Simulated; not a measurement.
**HF/6-31G(d) (spherical functions) run of C5H12S (3-methyl-2-butanethiol)**

Aim: the energy change on altering one bond length of C5H12S (3-methyl-2-butanethiol) at HF/6-31G* (spherical functions), from 2 runs. 

Program for the calculation: unnamed code.

40 further runs of the same task are left out: 40 set aside as unsound or not needed. Runs told in other sessions of the task aren't counted.

**1. The molecule**

C5H12S has 18 atoms, charge 0, and is taken as a singlet. As SMILES, `CC(C)C(C)S`. Geometry: relaxed at PBE0-D4/def2-TZVP. This is one conformer, not always the lowest.

Some bond lengths: C1–C2 1.524 Å, C2–C3 1.523 Å, C2–C4 1.533 Å, C4–C5 1.517 Å, C4–S6 1.830 Å, C1–H7 1.091 Å, C1–H8 1.095 Å, C1–H9 1.092 Å, C2–H10 1.098 Å, C3–H11 1.095 Å, C3–H12 1.092 Å, C3–H13 1.091 Å, C4–H14 1.096 Å, C5–H15 1.092 Å, C5–H16 1.092 Å, C5–H17 1.093 Å. Some angles: C1–C2–C3 109.7°, C1–C2–C4 111.2°, C3–C2–C4 111.9°, C2–C4–C5 113.5°, C2–C4–S6 108.0°, C5–C4–S6 110.3°, C1–C2–H10 108.3°, C3–C2–H10 108.4°, C4–C2–H10 107.1°, C2–C1–H7 112.6°.

**2. A single-point energy at HF/6-31G(d) (spherical functions)**

Input file input.yaml:

```yaml
crystal:
  periodic: [false, false, false]
  atoms:
    - {symbol: C, position_ang: [0.196250, -0.929860, 1.453060]}
    - {symbol: C, position_ang: [0.645820, -0.071160, 0.276750]}
    - {symbol: C, position_ang: [1.739360, -0.794070, -0.498850]}
    - {symbol: C, position_ang: [-0.539830, 0.304250, -0.619850]}
    - {symbol: C, position_ang: [-1.655840, 1.017340, 0.119940]}
    - {symbol: S, position_ang: [0.091590, 1.352280, -1.980980]}
    - {symbol: H, position_ang: [-0.485240, -0.401880, 2.121190]}
    - {symbol: H, position_ang: [-0.306120, -1.837710, 1.103610]}
    - {symbol: H, position_ang: [1.061310, -1.239700, 2.043730]}
    - {symbol: H, position_ang: [1.061060, 0.865500, 0.671470]}
    - {symbol: H, position_ang: [1.353330, -1.720780, -0.935100]}
    - {symbol: H, position_ang: [2.567040, -1.057070, 0.163830]}
    - {symbol: H, position_ang: [2.141900, -0.188090, -1.312210]}
    - {symbol: H, position_ang: [-0.927340, -0.615950, -1.071100]}
    - {symbol: H, position_ang: [-2.099270, 0.370400, 0.880320]}
    - {symbol: H, position_ang: [-2.454750, 1.310700, -0.563960]}
    - {symbol: H, position_ang: [-1.280250, 1.921330, 0.605740]}
    - {symbol: H, position_ang: [-1.109040, 1.714470, -2.457550]}
basis:
  gaussian:
    orbitals: 6-31G_st_-spherical.json
hamiltonian:
  xc: hf
accuracy: high
output: {orbitals: {seedname: orbitals}}
```

The basis set 6-31G* is read from a file made from the Basis Set Exchange's data (not shown).

On the command line:

```
$ dft run input.yaml --threads 1 --pin off --max-ram 3480MiB --events-out events.jsonl --progress --plain --runs-dir runs
```

What it wrote:

```text
Warning: RAYON_NUM_THREADS=1 ignored (pool sized by the plan → 1); use --threads N
Functional definition: HF
  name "HF"
  exchange = exact_x
  correlation = 0
2902 factors; integrals over basis functions are off by at most 4.7e-9 eV
mean field evaluation 1: about -16155.8565 eV, gradient 3.1e1 eV
mean field evaluation 2: about -16155.8566 eV, gradient 3.1e1 eV
mean field evaluation 4: about -16158.9606 eV, gradient 3.4e0 eV
mean field evaluation 8: about -16158.9974 eV, gradient 9.1e-5 eV
mean field -16158.99740002 eV, -593.8322014891 hartree, gradient 2.4e-8 eV, S^2 0.000000; 0 other end points of the search recorded, 0 dependent functions left out
reference -16158.99740002 eV, -593.8322014891 hartree; 29, 29 occupied and 83, 83 virtual orbitals, 2902 factors
Total energy: -16158.99740002 eV, -593.8322014891 hartree
```

It took 5.1 s on 1 thread of Intel Xeon 6975P-C (Granite Rapids), shared host; peak memory 0.45 GiB.

**3. The distorted shape at the same level**

Input file run.yaml:

```yaml
crystal:
  periodic: [false, false, false]
  atoms:
    - symbol: C
      position_ang: [0.133955, -1.070379, 1.393844]
    - symbol: C
      position_ang: [0.583525, -0.211679, 0.217534]
    - symbol: C
      position_ang: [1.677065, -0.934589, -0.558066]
    - symbol: C
      position_ang: [-0.602125, 0.163731, -0.679066]
    - symbol: C
      position_ang: [-1.718135, 0.876821, 0.060724]
    - symbol: S
      position_ang: [0.029295, 1.211761, -2.040196]
    - symbol: H
      position_ang: [-0.547535, -0.542399, 2.061974]
    - symbol: H
      position_ang: [-0.368415, -1.978229, 1.044394]
    - symbol: H
      position_ang: [0.999015, -1.380219, 1.984514]
    - symbol: H
      position_ang: [1.061060, 0.865500, 0.671470]
    - symbol: H
      position_ang: [1.291035, -1.861299, -0.994316]
    - symbol: H
      position_ang: [2.504745, -1.197589, 0.104614]
    - symbol: H
      position_ang: [2.079605, -0.328609, -1.371426]
    - symbol: H
      position_ang: [-0.989635, -0.756469, -1.130316]
    - symbol: H
      position_ang: [-2.161565, 0.229881, 0.821104]
    - symbol: H
      position_ang: [-2.517045, 1.170181, -0.623176]
    - symbol: H
      position_ang: [-1.342545, 1.780811, 0.546524]
    - symbol: H
      position_ang: [-1.171335, 1.573951, -2.516766]
basis:
  gaussian:
    orbitals: 6-31G_st_-spherical.json
hamiltonian:
  xc: hf
accuracy: high
output: {orbitals: {seedname: orbitals}}
```

The basis set 6-31G* is read from a file made from the Basis Set Exchange's data (not shown).

On the command line:

```
$ dft run run.yaml --threads 1 --pin off --max-ram 3480MiB --events-out events.jsonl --progress --plain --runs-dir runs
```

What it wrote:

```text
Warning: RAYON_NUM_THREADS=1 ignored (pool sized by the plan → 1); use --threads N
[... 4 set-up lines as earlier in the session ...]
2906 factors; integrals over basis functions are off by at most 4.7e-9 eV
mean field evaluation 1: about -16155.4636 eV, gradient 3.1e1 eV
mean field evaluation 2: about -16155.4635 eV, gradient 3.1e1 eV
mean field evaluation 4: about -16158.5743 eV, gradient 3.4e0 eV
mean field evaluation 8: about -16158.6119 eV, gradient 1.2e-4 eV
mean field -16158.61188876 eV, -593.8180342114 hartree, gradient 1.8e-8 eV, S^2 0.000000; 0 other end points of the search recorded, 0 dependent functions left out
reference -16158.61188876 eV, -593.8180342114 hartree; 29, 29 occupied and 83, 83 virtual orbitals, 2906 factors
Total energy: -16158.61188876 eV, -593.8180342114 hartree
```

Wall time 4.8 s (1 thread of Intel Xeon 6975P-C (Granite Rapids), shared host); peak memory 0.46 GiB.

**4. Outcome**

At HF/6-31G* (spherical functions):

```
                                                          quantity          value
                                         first shape: total energy  -593.83220 Eh
                                          first shape: HOMO energy       -9.50 eV
                                          first shape: LUMO energy        4.86 eV
                                        first shape: HOMO–LUMO gap       14.37 eV
                                     distorted shape: total energy  -593.81803 Eh
                                      distorted shape: HOMO energy       -9.51 eV
                                      distorted shape: LUMO energy        4.85 eV
                                    distorted shape: HOMO–LUMO gap       14.36 eV
energy change with the C2–H10 bond stretched from 1.098 to 1.263 Å       0.386 eV
```

In words: With the C2–H10 bond stretched from 1.098 to 1.263 Å the energy rises by 0.39 eV (37.2 kJ/mol). The first shape isn't relaxed at this level, so the change isn't measured from a minimum.
